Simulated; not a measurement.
Which isomer of C2O2S gives these data?

These gas-phase data were calculated for one isomer of C2O2S at r2SCAN-D4/def2-SVP (harmonic, unscaled wavenumbers; equilibrium rotational constants with average atomic masses):

- rotational constants: 5.874, 4.492, 2.545 GHz
- all wavenumbers above 1500 cm⁻¹: 2039, 1806

Candidates:

(1) `O=C1SC1=O`, a singlet
(2) `O=C1OC1=S`, a singlet
(3) `O=C=C=S=O`, a singlet

Problem. Assign the data to one candidate and say why. Where the bands don't settle it, estimate the moments of inertia from typical bond lengths.

Solution. Candidate (1). The rotational constants decide: (2) would give 17.11, 2.42, 2.12 GHz; (3) would give 17.97, 2.134, 1.907 GHz.

The same quantities for all candidates:

```tsv
	rotational constants (GHz)	wavenumbers above 1500 cm⁻¹	E above the lowest, r2SCAN-D4/def2-SVP (kcal/mol)
(1)	5.874, 4.492, 2.545	2039, 1806	0.0
(2)	17.11, 2.42, 2.12	2096	15.3
(3)	17.97, 2.134, 1.907	2249, 1517	37.8
```

Harmonic stretches to hydrogen usually lie a few per cent above observed fundamentals. Programs: an electronic-structure code.

Cost: 6 timed runs behind this (inputs of 5 atoms) needed 11 to 55 s of wall time each (median 37 s), on one thread of Arm Neoverse V2. Launch command: `dft run input.yaml --threads 1 --pin off --max-ram 2610MiB --events-out events.jsonl --progress --plain --runs-dir runs`. The hosts were shared with other jobs. The program was a development build.
